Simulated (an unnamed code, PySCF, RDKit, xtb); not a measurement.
# C4H12N2: a search for the lowest isomer, part 3 of 3

Given the formula C4H12N2 and nothing else, which arrangement of the atoms is the most stable in the gas at 298.15 K, and what are its properties?

xtb, the unnamed code and PySCF; isolated molecules. The steps go on from the part before.

## Step 14: Frequencies after a tight-binding relaxation (GFN2-xTB)

start.xyz

```xyz
18
c509b
C     -1.432559     0.992342     1.953302
C     -1.674097     0.396348     0.563861
C     -0.408831    -0.053257    -0.201934
C      0.570358     1.106217    -0.430087
N      0.284097    -1.069066     0.615166
N     -0.865619    -0.501926    -1.533160
H     -0.890784     1.943063     1.896098
H     -0.845886     0.308633     2.573706
H     -2.386131     1.189525     2.456706
H     -2.332992    -0.481642     0.660442
H     -2.210429     1.108600    -0.073208
H      0.965861     1.477701     0.518238
H      0.076886     1.922092    -0.965714
H      1.421657     0.772860    -1.039384
H     -0.313215    -1.890761     0.713645
H      1.124690    -1.383435     0.129948
H     -0.070070    -0.859201    -2.063310
H     -1.510629    -1.285649    -1.425267
```

Command:

```console
$ xtb start.xyz --gfn 2 --ohess tight
```

The program printed (excerpt; [...] marks lines left out):

```text
[...]
         ::                     SUMMARY                     ::
         :::::::::::::::::::::::::::::::::::::::::::::::::::::
         :: total energy             -20.514078325784 Eh    ::
         :: gradient norm              0.000158716521 Eh/a0 ::
         :: HOMO-LUMO gap             10.860892972310 eV    ::
         ::.................................................::
         :: SCC energy               -20.786119720810 Eh    ::
         :: -> isotropic ES            0.027579454516 Eh    ::
         :: -> anisotropic ES          0.007203370422 Eh    ::
         :: -> anisotropic XC          0.016484709122 Eh    ::
         :: -> dispersion             -0.010892246919 Eh    ::
         :: repulsion energy           0.272041395026 Eh    ::
         :: add. restraining           0.000000000000 Eh    ::
         :: total charge              -0.000000000000 e     ::
         :::::::::::::::::::::::::::::::::::::::::::::::::::::
[...]
          | TOTAL ENERGY              -20.514078325784 Eh   |
          | TOTAL ENTHALPY            -20.342008115735 Eh   |
          | TOTAL FREE ENERGY         -20.382313819876 Eh   |
          | GRADIENT NORM               0.000158714615 Eh/α |
[...]
```

## Step 15: Electronic excitations (TD-B3LYP/def2-SVPD)

An in-house driver calls PySCF's response routines at TD-B3LYP/def2-SVPD; it has no typed input.

The program printed:

```text
coarse grid: 13912 points
cycle   1  E = -268.8540379867  dE =  3.017e-01  |g| = 5.995e-01  |ddm| = 1.024e+01
cycle   2  E = -268.7852289547  dE =  6.881e-02  |g| = 8.121e-01  |ddm| = 9.483e+00
cycle   3  E = -268.9439591970  dE = -1.587e-01  |g| = 5.554e-02  |ddm| = 6.833e+00
cycle   4  E = -268.9444909053  dE = -5.317e-04  |g| = 2.893e-02  |ddm| = 2.829e-01
cycle   5  E = -268.9446850943  dE = -1.942e-04  |g| = 4.387e-03  |ddm| = 1.427e-01
cycle   6  E = -268.9446893590  dE = -4.265e-06  |g| = 1.093e-03  |ddm| = 2.537e-02
final grid: 131280 points
cycle   7  E = -268.9883266548  dE = -6.646e-05  |g| = 6.931e-03  |ddm| = 2.502e-01
cycle   8  E = -268.9883174100  dE =  9.245e-06  |g| = 9.274e-03  |ddm| = 8.071e-02
cycle   9  E = -268.9883389058  dE = -2.150e-05  |g| = 5.697e-04  |ddm| = 4.798e-02
cycle  10  E = -268.9883389643  dE = -5.847e-08  |g| = 2.810e-04  |ddm| = 4.453e-03
cycle  11  E = -268.9883389822  dE = -1.797e-08  |g| = 5.220e-05  |ddm| = 1.353e-03
cycle  12  E = -268.9883389827  dE = -4.950e-10  |g| = 2.616e-05  |ddm| = 3.974e-04
converged SCF energy = -268.9883389827

Static polarisability (au): isotropic 69.884, principal 66.408 68.274 74.970

Singlet excitations
state   eV       nm        f      main configurations
  1   5.5132    224.9   0.01849   H->L 0.98
  2   6.5510    189.3   0.00007   H->L+2 0.92
  3   6.6385    186.8   0.00594   H->L+1 0.91
  4   6.9456    178.5   0.02675   H->L+3 0.63, H-1->L 0.26
  5   7.3052    169.7   0.03567   H-1->L 0.69, H->L+3 0.26
  6   7.4642    166.1   0.00522   H->L+5 0.47, H->L+4 0.44
  7   7.4745    165.9   0.00544   H->L+5 0.46, H->L+4 0.44
  8   7.8219    158.5   0.01732   H->L+6 0.96

Triplet excitations (Tamm-Dancoff, eV): 5.2989 6.4261 6.4588
```

The roots found:

```
excited state  energy (eV)  strength
            1        5.513    0.0185
            2        6.551    0.0001
            3        6.638    0.0059
            4        6.946    0.0267
            5        7.305    0.0357
            6        7.464    0.0052
            7        7.474    0.0054
            8        7.822    0.0173
```

## Step 16: NMR shieldings (GIAO PBE0/pcSseg-1)

An in-house driver calls PySCF's response routines at GIAO PBE0/pcSseg-1; it has no typed input.

The program printed:

```text
coarse grid: 13912 points
cycle   1  E = -268.6941359981  dE =  3.806e-01  |g| = 5.554e-01  |ddm| = 3.470e+00
cycle   2  E = -268.6713474421  dE =  2.279e-02  |g| = 6.546e-01  |ddm| = 1.008e+00
cycle   3  E = -268.7686899812  dE = -9.734e-02  |g| = 3.436e-02  |ddm| = 5.343e-01
cycle   4  E = -268.7688647943  dE = -1.748e-04  |g| = 1.801e-02  |ddm| = 4.534e-02
cycle   5  E = -268.7689319608  dE = -6.717e-05  |g| = 4.792e-03  |ddm| = 1.777e-02
cycle   6  E = -268.7689368423  dE = -4.881e-06  |g| = 8.234e-04  |ddm| = 4.298e-03
final grid: 131280 points
cycle   7  E = -268.8016850993  dE = -5.378e-05  |g| = 1.015e-02  |ddm| = 4.277e-02
cycle   8  E = -268.8016739950  dE =  1.110e-05  |g| = 1.232e-02  |ddm| = 1.963e-02
cycle   9  E = -268.8017103563  dE = -3.636e-05  |g| = 5.204e-04  |ddm| = 1.087e-02
cycle  10  E = -268.8017104029  dE = -4.663e-08  |g| = 2.424e-04  |ddm| = 7.677e-04
cycle  11  E = -268.8017104163  dE = -1.342e-08  |g| = 4.468e-05  |ddm| = 2.162e-04
cycle  12  E = -268.8017104167  dE = -4.439e-10  |g| = 9.080e-06  |ddm| = 5.500e-05
converged SCF energy = -268.8017104167

GIAO shielding tensors (ppm)
atom      isotropic    diamagn.    paramagn.     s11        s22        s33       span
  0 C      173.491     245.078     -71.587    163.890    170.204    186.379     22.489
  1 C      146.790     246.176     -99.386    130.679    138.958    170.733     40.054
  2 C      116.198     240.992    -124.794     92.278    125.570    130.745     38.467
  3 C      158.118     246.799     -88.681    138.821    148.923    186.611     47.790
  4 N      175.897     316.724    -140.827    140.068    157.254    230.370     90.302
  5 N      168.844     316.482    -147.638    133.718    140.842    231.973     98.255
  6 H       30.441      29.221       1.220     25.460     29.681     36.181     10.721
  7 H       29.952      29.335       0.617     25.102     29.568     35.185     10.083
  8 H       30.572      26.909       3.664     25.840     27.701     38.176     12.336
  9 H       30.401      31.798      -1.397     25.864     30.586     34.753      8.890
 10 H       29.825      30.864      -1.039     25.455     29.396     34.623      9.168
 11 H       30.004      31.005      -1.001     25.567     29.191     35.253      9.687
 12 H       30.350      30.484      -0.134     26.613     27.697     36.740     10.127
 13 H       30.608      31.204      -0.596     27.117     28.718     35.990      8.873
 14 H       31.289      33.895      -2.606     25.661     29.229     38.977     13.316
 15 H       30.822      33.735      -2.913     25.126     29.412     37.928     12.801
 16 H       30.742      33.168      -2.426     25.167     28.748     38.311     13.144
 17 H       30.875      33.356      -2.480     25.269     29.227     38.129     12.860
```

Isotropic shieldings, averaged over atoms that the bond graph makes equivalent (absolute, not shifts):

```
             atoms  shielding (ppm)
                C1            173.5
                C2            146.8
                C3            116.2
                C4            158.1
            N5, N6            172.4
        H7, H8, H9            30.32
          H10, H11            30.11
     H12, H13, H14            30.32
H15, H16, H17, H18            30.93
```

## Step 17: The cation at the same geometry (PBE0/def2-SVPD)

input.yaml

```yaml
crystal:
  periodic: [false, false, false]
  atoms:
    - symbol: C
      position_ang: [-1.432559, 0.992342, 1.953302]
    - symbol: C
      position_ang: [-1.674097, 0.396348, 0.563861]
    - symbol: C
      position_ang: [-0.408831, -0.053257, -0.201934]
    - symbol: C
      position_ang: [0.570358, 1.106217, -0.430087]
    - symbol: N
      position_ang: [0.284097, -1.069066, 0.615166]
    - symbol: "N"
      position_ang: [-0.865619, -0.501926, -1.533160]
    - symbol: H
      position_ang: [-0.890784, 1.943063, 1.896098]
    - symbol: H
      position_ang: [-0.845886, 0.308633, 2.573706]
    - symbol: H
      position_ang: [-2.386131, 1.189525, 2.456706]
    - symbol: H
      position_ang: [-2.332992, -0.481642, 0.660442]
    - symbol: H
      position_ang: [-2.210429, 1.108600, -0.073208]
    - symbol: H
      position_ang: [0.965861, 1.477701, 0.518238]
    - symbol: H
      position_ang: [0.076886, 1.922092, -0.965714]
    - symbol: H
      position_ang: [1.421657, 0.772860, -1.039384]
    - symbol: H
      position_ang: [-0.313215, -1.890761, 0.713645]
    - symbol: H
      position_ang: [1.124690, -1.383435, 0.129948]
    - symbol: H
      position_ang: [-0.070070, -0.859201, -2.063310]
    - symbol: H
      position_ang: [-1.510629, -1.285649, -1.425267]
basis:
  gaussian:
    orbitals: def2-SVPD
total_charge: 1
magnetization:
  spin_polarized: true
  initial_magnetization: 1
hamiltonian:
  xc: {name: PBE0}
```

Command:

```console
$ dft run input.yaml --threads 2 --pin off --max-ram 4350MiB --events-out events.jsonl --progress --plain --runs-dir runs
```

The program printed (excerpt; [...] marks lines left out):

```text
Warning: RAYON_NUM_THREADS=2 ignored (pool sized by the plan → 2); use --threads N
[... 2 set-up lines as earlier in the session ...]
[...]
1794 factors; their error is unknown
[...]
mean field -7302.01385549 eV, -268.3440597063 hartree, gradient 2.2e-5 eV, S^2 0.760884; 0 other end points of the search recorded, 0 dependent functions left out
reference -7302.01389031 eV, -268.3440609862 hartree; 25, 24 occupied and 191, 192 virtual orbitals, 1794 factors
Total energy: -7302.01389031 eV, -268.3440609862 hartree
```

Wall time 33 s (2 threads of AMD EPYC (Zen 3), shared host); peak memory 0.82 GiB.

Difference from the parent: 8.70 eV.

## Step 18: The anion at the same geometry (PBE0/def2-SVPD)

input.yaml

```yaml
crystal:
  periodic: [false, false, false]
  atoms:
    - {symbol: C, position_ang: [-1.432559, 0.992342, 1.953302]}
    - {symbol: C, position_ang: [-1.674097, 0.396348, 0.563861]}
    - {symbol: C, position_ang: [-0.408831, -0.053257, -0.201934]}
    - {symbol: C, position_ang: [0.570358, 1.106217, -0.430087]}
    - {symbol: "N", position_ang: [0.284097, -1.069066, 0.615166]}
    - {symbol: "N", position_ang: [-0.865619, -0.501926, -1.533160]}
    - {symbol: H, position_ang: [-0.890784, 1.943063, 1.896098]}
    - {symbol: H, position_ang: [-0.845886, 0.308633, 2.573706]}
    - {symbol: H, position_ang: [-2.386131, 1.189525, 2.456706]}
    - {symbol: H, position_ang: [-2.332992, -0.481642, 0.660442]}
    - {symbol: H, position_ang: [-2.210429, 1.108600, -0.073208]}
    - {symbol: H, position_ang: [0.965861, 1.477701, 0.518238]}
    - {symbol: H, position_ang: [0.076886, 1.922092, -0.965714]}
    - {symbol: H, position_ang: [1.421657, 0.772860, -1.039384]}
    - {symbol: H, position_ang: [-0.313215, -1.890761, 0.713645]}
    - {symbol: H, position_ang: [1.124690, -1.383435, 0.129948]}
    - {symbol: H, position_ang: [-0.070070, -0.859201, -2.063310]}
    - {symbol: H, position_ang: [-1.510629, -1.285649, -1.425267]}
basis:
  gaussian: {orbitals: def2-SVPD}
total_charge: -1
magnetization: {spin_polarized: true, initial_magnetization: 1}
hamiltonian: {xc: {name: PBE0}}
scf: {lower_state_search: "off"}
```

Command:

```console
$ dft run input.yaml --threads 2 --pin off --max-ram 4350MiB --events-out events.jsonl --progress --plain --runs-dir runs
```

The program printed (excerpt; [...] marks lines left out):

```text
Warning: RAYON_NUM_THREADS=2 ignored (pool sized by the plan → 2); use --threads N
[... 2 set-up lines as earlier in the session ...]
[...]
1794 factors; their error is unknown
[...]
mean field -7309.03239447 eV, -268.6019862567 hartree, gradient 4.5e-6 eV, S^2 0.750598; 0 other end points of the search recorded, 0 dependent functions left out
reference -7309.03243602 eV, -268.6019877838 hartree; 26, 25 occupied and 190, 191 virtual orbitals, 1794 factors
Total energy: -7309.03243602 eV, -268.6019877838 hartree
Checks for a lower state left out: stability, starts, cluster_reference, orbital_swaps, neighbouring_geometries, increment
```

Wall time 52 s (2 threads of AMD EPYC (Zen 3), shared host); peak memory 0.76 GiB.

Parent less the species with the added electron: -1.69 eV. The extra electron isn't bound at this geometry, so the number measures the basis, not the molecule.

## Step 19: The triplet at the same geometry (PBE0/def2-SVPD)

input.yaml: that of step 18 with these lines changed.

```diff
@@ -23,5 +23,3 @@
   gaussian: {orbitals: def2-SVPD}
-total_charge: -1
-magnetization: {spin_polarized: true, initial_magnetization: 1}
 hamiltonian: {xc: {name: PBE0}}
-scf: {lower_state_search: "off"}
+magnetization: {spin_polarized: true, initial_magnetization: 2}
```

Command:

```console
$ dft run input.yaml --threads 2 --pin off --max-ram 4350MiB --events-out events.jsonl --progress --plain --runs-dir runs
```

The program printed (excerpt; [...] marks lines left out):

```text
Warning: RAYON_NUM_THREADS=2 ignored (pool sized by the plan → 2); use --threads N
[... 2 set-up lines as earlier in the session ...]
[...]
1794 factors; their error is unknown
[...]
mean field -7305.11454311 eV, -268.4580078746 hartree, gradient 2.2e-5 eV, S^2 2.010435; 4 other end points of the search recorded, 0 dependent functions left out
reference -7305.11458267 eV, -268.4580093287 hartree; 26, 24 occupied and 190, 192 virtual orbitals, 1794 factors
Total energy: -7305.11458267 eV, -268.4580093287 hartree
```

It took 91 s on 2 threads of AMD EPYC (Zen 3), shared host; peak memory 0.83 GiB.

It lies 5.60 eV above the singlet.

## Step 20: Outcome

This closing draws on all 3 parts.

```
                                               quantity                                                                       value
                                 lowest structure found                                                     CCC(C)(N)N, singlet, C1
                                          next finalist                               CCC(C)(N)N, singlet, 0.0 kcal/mol higher in G
              share at equilibrium, among the finalists                                                                      51.9 %
                                                 funnel  114 starts, 114 minima at GFN2-xTB, 18 screening runs, 6 relaxed, 4 ranked
harmonic wavenumbers, lowest and highest (B3LYP/6-31G*)                                                           106 and 3530 cm⁻¹
                    rotational constants, same geometry                                                0.1494, 0.08606, 0.0847 cm⁻¹
                         dipole moment (PBE0/def2-SVPD)                                                                      1.51 D
                           HOMO energy (PBE0/def2-SVPD)                                                                    -6.58 eV
                           LUMO energy (PBE0/def2-SVPD)                                                                     0.51 eV
                         HOMO–LUMO gap (PBE0/def2-SVPD)                                                                     7.08 eV
                 lowest excitation (TD-B3LYP/def2-SVPD)                                                         5.51 eV (f = 0.018)
           strongest of the states computed, same level                                                         7.31 eV (f = 0.036)
    lowest triplet excitation, same level, Tamm-Dancoff                                                                     5.30 eV
                             vertical ionisation energy                                                                     8.70 eV
                             vertical electron affinity                          -1.69 eV (unbound: the value depends on the basis)
                          vertical triplet less singlet                                                                    +5.60 eV
```

What this shows: `CCC(C)(N)N` comes out lowest. The next finalist is drawn with the same bonds. At 0.0 kcal/mol the two aren't resolved. HF/STO-3G, r2SCAN-D4/def2-SVP, B3LYP/6-31G*, HF/def2-SVP and MP2/def2-SVP already put its bonding pattern lowest among the structures in one piece; GFN2-xTB favours the singlet C[C@H](N)N(C)C (c451a, not a finalist). 61 minima inside the window were never screened. The search is not exhaustive (a finite list of starts, one conformer a finalist), so a lower isomer can't be ruled out. Patterns outside the rules of the enumeration were met only by chance. The lowest isomer need not be the one that is made and kept in a bottle, which depends on barriers.
